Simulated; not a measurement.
The input, for the program:

```yaml
crystal:
  periodic: [false, false, false]
  atoms:
    - {symbol: F, position_ang: [0.080956, -0.234622, 2.135422]}
    - {symbol: C, position_ang: [-0.083918, 0.614495, 1.155913]}
    - {symbol: Ge, position_ang: [-0.007298, -0.040241, -0.749627]}
basis:
  gaussian: {orbitals: 6-31G}
magnetization: {spin_polarized: false, initial_magnetization: 3}
correlation: {active_space: {ras: {orbitals: [11, 3, 22], electrons: 22, max_holes: 2, max_particles: 2}, fixed_orbitals: true}}
scf: {lower_state_search: full}
```

```sh
$ dft run in.yaml --threads 1 --pin off --events-out ev --progress --plain --max-ram 2393MiB
```

Task: What does the program do with this input?

Result: Stopped by an error. The input was made wrong on purpose (electron count of the space is wrong), so the run isn't a sound calculation of what was asked.
```
452 factors; integrals over basis functions are off by at most 5.4e-4 eV
mean field evaluation 1: about -60194.0659 eV, gradient 1.5e1 eV
mean field evaluation 2: about -60194.1383 eV, gradient 1.6e1 eV
mean field evaluation 4: about -60195.4800 eV, gradient 3.0e0 eV
mean field evaluation 8: about -60195.7160 eV, gradient 1.2e0 eV
mean field evaluation 16: about -60195.7774 eV, gradient 1.2e-6 eV
mean field evaluation 32: about -60195.0843 eV, gradient 1.6e-1 eV
mean field evaluation 64: about -60193.4715 eV, gradient 4.2e0 eV
mean field evaluation 96: about -60195.0877 eV, gradient 1.6e-1 eV
mean field evaluation 128: about -60088.7766 eV, gradient 1.9e2 eV
mean field evaluation 160: about -60186.7151 eV, gradient 4.1e1 eV
mean field evaluation 192: about -60195.7774 eV, gradient 3.4e-4 eV
mean field evaluation 224: about -60195.7769 eV, gradient 1.8e-1 eV
mean field -60195.77735516 eV, -2212.1540156388 hartree, gradient 1.6e-6 eV, S^2 3.750000; 15 other end points of the search recorded, 0 dependent functions left out
reference -60195.77735516 eV, -2212.1540156388 hartree; 25, 22 occupied and 22, 25 virtual orbitals, 452 factors
Error: 22 electrons in 36 orbitals form no window around the highest filled level of the reference
```

The run behind this (3 atoms in its input) lasted 2.9 s of wall time on one thread of Arm Neoverse V1. The host was shared, and the program was a development build.
